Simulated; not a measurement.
Job for the program: U-CCSD(T)/aug-cc-pVTZ on B2, 2S+1 = 5, a spin state set in the input, which need not be the lowest, a point of a bond scan (R = 1.524 Å).

Input:
```yaml
crystal:
  periodic: [false, false, false]
  atoms:
    - {symbol: B, position_ang: [0.00000000, 0.00000000, 0.00000000]}
    - {symbol: B, position_ang: [0.00000000, 0.00000000, 1.52426600]}
basis:
  gaussian:
    orbitals: aug-cc-pVTZ
    pivot_positions_ang: [[0.00000000, 0.00000000, 0.00000000], [0.00000000, 0.00000000, 1.52426600]]
magnetization: {spin_polarized: true, initial_magnetization: 4}
correlation: {method: ccsd_t, electrons: outside_noble_gas}
output: {orbitals: {seedname: ./end}}
```

The log:

```
Functional definition: HF
[...]
integrals: 0.14 GiB planned
610 factors; integrals over basis functions are off by at most 3.8e-4 eV
mean field: 0.16 GiB planned
mean field evaluation 1: about -1337.1137 eV, gradient 9.7e0 eV
mean field evaluation 2: about -1337.1151 eV, gradient 9.7e0 eV
mean field evaluation 4: about -1338.0168 eV, gradient 1.1e0 eV
mean field evaluation 8: about -1338.0436 eV, gradient 3.5e-3 eV
mean field evaluation 16: about -1338.0436 eV, gradient 7.6e-6 eV
mean field -1338.04355123 eV, -49.1721935493 hartree, gradient 7.6e-6 eV, S^2 6.000957; 0 other end points of the search recorded, 0 dependent functions left out
2 core orbitals not correlated
reference -1338.04355123 eV, -49.1721935493 hartree; 5, 1 occupied and 85, 89 virtual orbitals, 610 factors
second order -2.58464982 eV of doubles, -0.00000000 eV of singles
coupled cluster: 0.37 GiB planned
cycle   1  -2.93077395 eV  change   -3.5e-1 eV  update   5.2e-2
cycle   2  -3.07524179 eV  change   -1.4e-1 eV  update   2.3e-2
cycle   3  -3.09005718 eV  change   -1.5e-2 eV  update   8.6e-3
cycle   4  -3.09127482 eV  change   -1.2e-3 eV  update   2.6e-3
cycle   5  -3.09163610 eV  change   -3.6e-4 eV  update   9.0e-4
cycle   6  -3.09173365 eV  change   -9.8e-5 eV  update   2.0e-4
cycle   7  -3.09179125 eV  change   -5.8e-5 eV  update   5.4e-5
cycle   8  -3.09179242 eV  change   -1.2e-6 eV  update   1.5e-5
cycle   9  -3.09178776 eV  change    4.7e-6 eV  update   3.8e-6
perturbative correction -0.15133206 eV, -0.0055613506 hartree
Total energy: -1341.28667105 eV, -49.2913760043 hartree
```

The calculation finished and met its thresholds.

Cost: about 4 core-seconds (a rough figure).
